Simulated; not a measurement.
A nudged elastic band was laid between two geometries of CH6OSi + H (10 atoms, charge 0, multiplicity 2).

Computed with UKS BLYP-D4/def2-SVP.

```
movable images  : 5
climbing image  : yes
spring          : 5.0 eV/Å²
optimiser       : quadratic models (default)
start path      : through a guess of the saddle point
force threshold : 0.05 eV/Å
iteration limit : 60
end points      : relaxed
```

Image 0:

```xyz
10
Properties=species:S:1:pos:R:3
H -0.198 0.561 -1.433
C 0.214 -0.462 -1.177
O -0.280 -0.933 0.062
Si -0.079 -0.102 1.515
H -0.796 2.075 -1.640
H -0.103 -1.158 -1.981
H 1.326 -0.380 -1.192
H -0.697 1.268 1.434
H 1.379 0.053 1.855
H -0.764 -0.923 2.557
```

Image 6:

```xyz
10
Properties=species:S:1:pos:R:3
H -0.594 1.571 -2.166
C 0.272 -0.714 -0.944
O -0.294 -1.070 0.246
Si -0.014 -0.280 1.727
H -0.757 2.214 -2.558
H -0.043 -1.318 -1.808
H 1.248 -0.196 -0.943
H -0.592 1.104 1.701
H 1.464 -0.195 1.985
H -0.689 -1.118 2.760
```

(1) Which bonds break or form, and what moves?

(2) What energy profile does the band end with?

(3) What is the geometry of the highest image?

(4) What are the harmonic wavenumbers there?

The band took 23 iterations and roughly 4 core-minutes.

## Answers

(1) Bonds broken: H1–C2. Bonds formed: H1–H5. CH6OSi + H becomes CH5OSi + H2.

(2) The run converged. The highest image is number 1 of 0 to 6, 0.6 kcal/mol above the first end and 8.5 kcal/mol above the last; the last end lies 7.9 kcal/mol below the first. A vibrational analysis at the climbing image gives one clearly imaginary mode, 976i cm⁻¹: a first-order saddle point.

| image | path coordinate (Å) | energy (kcal/mol) | H1–C2 (Å) | H1–H5 (Å) |
| --- | --- | --- | --- | --- |
| 0 | 0.00 | 0.0 | 1.13 | 1.64 |
| 1 | 0.56 | 0.6 | 1.30 | 1.05 |
| 2 | 0.99 | -4.5 | 1.85 | 0.80 |
| 3 | 1.42 | -7.1 | 2.26 | 0.77 |
| 4 | 1.86 | -7.8 | 2.58 | 0.77 |
| 5 | 2.29 | -7.9 | 2.71 | 0.77 |
| 6 | 2.72 | -7.9 | 2.73 | 0.77 |

(3) 
```xyz
10
Properties=species:S:1:pos:R:3
H -0.278 0.732 -1.510
C 0.202 -0.418 -1.156
O -0.362 -0.838 0.043
Si -0.084 -0.102 1.545
H -0.671 1.676 -1.758
H -0.082 -1.094 -1.986
H 1.301 -0.239 -1.117
H -0.660 1.283 1.577
H 1.394 -0.026 1.814
H -0.760 -0.974 2.549
```

(4) 976i, 96, 126, 212, 323, 526, 685, 712, 728, 913, 931, 955, 1088, 1147, 1191, 1271, 1285, 1343, 1435, 2142, 2157, 2206, 2918, 3037 cm⁻¹.

Time of the run: 2.2 min on 2 threads of Intel(R) Xeon(R) Platinum 8488C (Sapphire Rapids), on a shared host, peak memory 0.16 GiB.
